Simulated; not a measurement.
Input file for the program: R-MP2/aug-cc-pVDZ on C2H4 (SMILES C=C) with ghost functions, monomers drawn apart or pushed together.

Input:
```yaml
crystal:
  periodic: [false, false, false]
  atoms:
    - {symbol: C, position_ang: [0.37478701, 0.56816300, 5.88589274]}
    - {symbol: C, position_ang: [-0.01960863, -0.69932473, 5.87133938]}
    - {symbol: H, position_ang: [1.20545226, 0.89945715, 6.49809000]}
    - {symbol: H, position_ang: [-0.13290236, 1.31955643, 5.29230167]}
    - {symbol: H, position_ang: [-0.85969902, -1.01776520, 5.26510737]}
    - {symbol: H, position_ang: [0.47316651, -1.45599996, 6.47064507]}
basis:
  gaussian:
    orbitals: aug-cc-pVDZ
    ghost_atoms:
      - {symbol: B, position_ang: [-0.92882853, 0.28962972, 0.29840841]}
      - {symbol: N, position_ang: [0.63215898, -0.16702462, 0.57007700]}
      - {symbol: H, position_ang: [-1.04449881, 1.36596360, 0.83879062]}
      - {symbol: H, position_ang: [-1.60656678, -0.57363610, 0.80756020]}
      - {symbol: H, position_ang: [-1.04869126, 0.34361681, -0.90279062]}
      - {symbol: H, position_ang: [1.28372321, 0.50425037, 0.17446295]}
      - {symbol: H, position_ang: [0.82645800, -1.07243659, 0.15280837]}
      - {symbol: H, position_ang: [0.81249708, -0.23273552, 1.57231514]}
magnetization: {spin_polarized: false}
correlation: {method: mp2, electrons: outside_noble_gas}
scf: {lower_state_search: off}
```

**Question.** What total energy does the run end on?

**Answer.** -78.3283 hartree.

**Question.** How many basis functions does it have, and what does it roughly cost on one machine?

**Answer.** 182 functions; very roughly 5 core-seconds.
